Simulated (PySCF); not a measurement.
Donors bound to Ga(Cl)3. Gas-phase values, no solvent. One relaxed conformer stands for each flexible species; it need not be the lowest. Strings in code marks are SMILES.

These are PySCF with PBE-D3(BJ)/def2-TZVP // PBE-D3(BJ)/def2-SVP values and carry that method's errors. All candidates: neutral, multiplicity 1. Delta-SCF ions had no search for a lower state. Excitations are Tamm–Dancoff values on a coarser integration grid. The basis has no diffuse functions, so Rydberg states are missing or too high.

```
Item                                      Value
--------------------------------------  -------
T1 excitation (TDA)                     5.28 eV
vertical ionisation energy (Delta-SCF)  9.94 eV
dipole moment                            6.03 D
```

### Question
Identify which member has these values.
A. [Ga(Cl)3(NH3)]
B. `COC`
C. `c1ccncc1`
D. `CN(C)C`

### Answer
A, [Ga(Cl)3(NH3)]. The others give `CN(C)C`: 5.01 eV, 8.16 eV, 0.33 D; `COC`: 6.23 eV, 9.72 eV, 1.10 D; `c1ccncc1`: 3.71 eV, 9.30 eV, 2.17 D
